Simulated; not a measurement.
Input file:

```yaml
crystal:
  periodic: [false, false, false]
  atoms:
    - {symbol: Li, position_ang: [-0.071736, 0.000000, 0.000000]}
    - {symbol: H, position_ang: [0.247000, 0.000000, -1.703152]}
    - {symbol: H, position_ang: [0.247000, 0.000000, 1.703152]}
basis:
  gaussian: {orbitals: def2-SVP}
total_charge: -1
correlation: {method: fci, electrons: valence}
scf: {lower_state_search: off}
```

```sh
$ dft run in.yaml --threads 1 --pin off --events-out ev --progress --plain --max-ram 2393MiB
```

Problem. Roughly how long does this take on 1 thread of Intel Xeon, shared host, and how much host memory?

Solution. 0.81 s wall and 0.19 GiB.

```
these checks for a lower state are left out or cut short: stability, starts, cluster_reference, orbital_swaps, neighbouring_geometries, increment
352 factors; integrals over basis functions are off by at most 2.5e-7 eV
mean field evaluation 1: about -232.3077 eV, gradient 3.8e0 eV
mean field evaluation 2: about -232.3076 eV, gradient 3.8e0 eV
mean field evaluation 4: about -232.4145 eV, gradient 1.1e-1 eV
mean field evaluation 8: about -232.4147 eV, gradient 4.6e-7 eV
mean field -232.41465613 eV, -8.5410810765 hartree, gradient 5.9e-7 eV, S^2 0.000000; 0 other end points of the search recorded, 0 dependent functions left out
reference -232.41465613 eV, -8.5410810765 hartree; 3, 3 occupied and 16, 16 virtual orbitals, 352 factors
state -233.90366852 eV, -8.5958012724 hartree
Total energy: -233.90366852 eV, -8.5958012724 hartree
Checks for a lower state left out: stability, starts, cluster_reference, orbital_swaps, neighbouring_geometries, increment
```

Natural occupations: 1.9990 1.9629 1.9574 0.0363 0.0189 0.0060 0.0049 0.0039 0.0036 0.0018 0.0017 0.0008 0.0007 0.0005 0.0004 0.0004 0.0003 0.0003 0.0003.
